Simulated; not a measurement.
C₃H₃F₃, SMILES `F[C@H]1[C@H](F)[C@H]1F` at its PBE0-D4/def2-TZVP geometry, where that method's forces vanish. Charge 0, multiplicity 1.

```xyz
9

F     0.6127   -1.8118   -0.3781
C    -0.1790   -0.7189   -0.4500
C    -0.3709    0.1408    0.7707
F     0.2508   -0.1905    1.9240
C     0.4757    0.6132   -0.3571
F     0.0543    1.6351   -1.1431
H    -1.0366   -0.8469   -1.1027
H    -1.3541    0.5760    0.9176
H     1.5472    0.6029   -0.1814
```

Task: What forces (eV/Å) does ωB97M-V/def2-TZVPP give on these atoms? (Estimate.)

Result: Computed: 
```
F1   0.190 -0.219  0.043
C2  -0.303  0.119 -0.168
C3  -0.310  0.153 -0.120
F4   0.160 -0.088  0.228
C5   0.302 -0.140  0.146
F6  -0.118  0.198 -0.158
H7   0.080  0.022  0.060
H8   0.093 -0.036 -0.022
H9  -0.093 -0.009 -0.008
```

Wall-clock times of runs on this molecule (9 atoms): PBE0-D4/def2-TZVPP single point, 2.1 s; PBE0-D4/def2-TZVP vibrational analysis, 1.7 min. They ran on 4 threads of Arm Neoverse V1. The hosts were shared, and the program was a development build.
